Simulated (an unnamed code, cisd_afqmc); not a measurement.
System: C$_{2}$H$_{4}$, charge 0, singlet. C2H4 (ethene, SMILES C=C).
B3LYP-D3(BJ)/def2-TZVP minimum from the unnamed code:
```xyz
6

C     -0.0012    -0.0058     0.6623
C      0.0012     0.0058    -0.6623
H      0.0167     0.9104     1.2401
H     -0.0212    -0.9321     1.2238
H      0.0212     0.9321    -1.2238
H     -0.0167    -0.9104    -1.2401
```
Charge 0, spin multiplicity 1.

Atomisation energy term by term, kcal/mol (programs: unnamed code, cisd_afqmc). Open shells are spin-unrestricted; no spin-orbit coupling. Cores are frozen in correlated methods. Rows without X2C or -DK are non-relativistic. The Monte Carlo rows (phaseless AFQMC, CISD trial, step 0.005/hartree) carry one-sigma bars that omit the constraint's bias. Outlying blocks are dropped, and bars are widened where a walk drifts. Over all cases where full CI ran beside it in this data, AFQMC minus full CI had a median of +0.1 mEh and passed +0.4 mEh in a tenth of the cases. CBS(X,Y): correlation extrapolated as X^-3, Hartree-Fock from the larger set (Q,5: extrapolated as (X+1)exp(-9√X)). A bracket is a step between two methods taken in the basis named. '+ core + X2C': CCSD(T) terms for core correlation (cc-pwCVTZ) and scalar relativity (cc-pVTZ-DK). For partners of very few electrons the exact lower level stands in for a higher one.

| term | basis | kcal/mol |
|---|---|---|
| Hartree-Fock | CBS(cc-pVQZ,cc-pV5Z) | 428.84 |
| CCSD correlation | CBS(cc-pVQZ,cc-pV5Z) | 125.33 |
| (T) | CBS(cc-pVQZ,cc-pV5Z) | 7.49 |
| CCSDT(Q) - CCSD(T) | cc-pVTZ | 0.09 |
| CCSDTQ - CCSDT(Q) | cc-pVDZ | -0.04 |
| core correlation | cc-pwCVTZ | 2.25 |
| scalar relativity | X2C, cc-pVTZ-DK | -0.33 |
| minus zero-point energy | B3LYP-D3(BJ)/def2-TZVP, harmonic | -31.97 |
| sum: D0 |  | 531.7 |

The step beyond CCSD(T) by other levels: CCSDTQ in cc-pVDZ 0.32; AFQMC/CISD in cc-pVDZ 0.16 ± 0.26; CCSDT(Q) in cc-pVDZ 0.36 kcal/mol.
